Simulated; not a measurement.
**Surface energy of the (110) face of fcc Pd at several levels of theory**

No measured value is used here.

| level (code) | value (J/m²) |
|---|---|
| PBE | [?] |
| r²SCAN | 1.83 |
| HSE06 | 1.56 |

Complete the blanks.


- PBE, value (J/m²): 1.61

Computed faces are unreconstructed. HSE06: exact exchange on metals is sensitive to the k mesh and can open a false gap. Values are at the level's own equilibrium cell; HSE06 at the r²SCAN cell. The program's density-functional and Hartree–Fock values are scalar-relativistic unless marked +SOC, with PAW data made under PBE.
